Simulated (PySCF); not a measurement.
`CC1=CP=CO1`, C$_{4}$H$_{5}$OP

Geometry (Å), atoms numbered from 1 in this order:
```xyz
11

C    -1.7148   -0.1791    0.0813
C    -0.2435    0.0174    0.0507
C     0.5163    1.1389    0.1880
P     2.2549    0.7713    0.0657
C     1.8023   -0.8596   -0.1589
O     0.4825   -1.1041   -0.1441
H    -2.2223    0.7812    0.2329
H    -2.0736   -0.6200   -0.8619
H    -2.0047   -0.8607    0.8963
H     0.0871    2.1268    0.3511
H     2.4121   -1.7497   -0.3146
```

Method: GIAO B3LYP/pcSseg-1 magnetisability, rotational g tensor and spin-rotation constants, non-relativistic, gas phase in PySCF 2.14.0. Geometry: PBE0-D3(BJ)/def2-SVP.

**Question.** What are the magnetisability and the molar susceptibility?

**Answer.** Isotropic -1045 × 10⁻³⁰ J/T², or -62.9 × 10⁻⁶ cm³/mol; principal values -1503, -873, -758 × 10⁻³⁰ J/T², anisotropy 695 × 10⁻³⁰ J/T² (root of half the summed squared differences of the principal values). The susceptibility is in cgs units.

**Question.** Split it along the inertial axes a, b, c into diamagnetic and paramagnetic parts about the centre of mass, with the quadrupole moment.

**Answer.** 
| axis | χ (10⁻⁶ cm³/mol) | diamagnetic (10⁻⁶ cm³/mol) | paramagnetic (10⁻⁶ cm³/mol) | summed x² of all electrons (Å²) | quadrupole Θ (D Å) |
| --- | --- | --- | --- | --- | --- |
| a | -52.6 | -246.9 | 194.3 | 122.6 | +0.87 |
| b | -45.6 | -566.4 | 520.7 | 47.3 | +3.21 |
| c | -90.5 | -720.5 | 630.0 | 10.9 | -4.08 |

Anisotropies 2χaa − χbb − χcc = +31.0 and 2χbb − χaa − χcc = +51.9 × 10⁻⁶ cm³/mol. Θ is traceless in Buckingham's convention.

**Question.** And the rotational g tensor?

**Answer.** 
```
axis  rotational constant (GHz)        g  nuclear part  electronic part
   a                     7.3924  -0.0781        0.5966          -0.6748
   b                     2.4577  -0.0356        0.5656          -0.6012
   c                     1.8661  +0.0161        0.5684          -0.5523
```
Asymmetric top; isotopes 12C, 1H, 16O, 31P; no vibrational averaging.

Cost: the PySCF run behind this (11 atoms in its input) needed 12 s on one thread of Arm Neoverse V1, with a peak memory of 0.63 GiB. The host was shared, so the time is rough.
